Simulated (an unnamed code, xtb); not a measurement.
## Ranking isomers of C3H10N2

3 gas-phase structures of C3H10N2, from a drawn sample of its isomers (lower ones may exist). Each was relaxed with GFN2-xTB; where two conformers were screened, the lower at r2SCAN-D4/def2-SVP is listed:

A. `CNN(C)C`, a singlet
B. `C[C@H](N)CN`, a singlet
C. `CNCCN`, a singlet

Q: Which do you expect lowest at r2SCAN-D4/def2-SVP, and how would the others follow?

A: Calculated order at r2SCAN-D4/def2-SVP: B (0.0), C (7.7), A (28.5) kcal/mol.

Energies above the lowest of each column, in kcal/mol; the last columns are at PBE0-D3(BJ)/def2-SVP geometries and were run for some of them only (a dash: not run or not comparable):

| structure | GFN2-xTB | HF/STO-3G | r2SCAN-D4/def2-SVP | PBE0-D3(BJ)/def2-SVP | CCSD(T)/def2-SVP + ΔMP2/def2-TZVPP |
| --- | --- | --- | --- | --- | --- |
| B | 0.0 | 0.0 | 0.0 | 0.0 | 0.0 |
| C | 0.6 | 2.6 | 7.7 | 7.6 | 9.6 |
| A | 6.9 | 11.9 | 28.5 | – | – |

Every level run on B puts it lowest or level with the lowest. Some further structures that were screened fall inside this span and aren't listed. Flexible structures stand in one conformer each, not always the lowest. Frequencies (GFN2-xTB) were run for B, C alone. ΔMP2 is the change of the MP2 energy from the smaller to the larger basis.

Programs: unnamed code, xtb 6.7.1.

Wall-clock times with 15 atoms in the input: unnamed code (12 runs), 0.18 to 22 s each. They ran on 2 threads of Arm Neoverse V1. Each time covers all that its run computed. The hosts were shared, so the times are rough. The unnamed code was a development build.
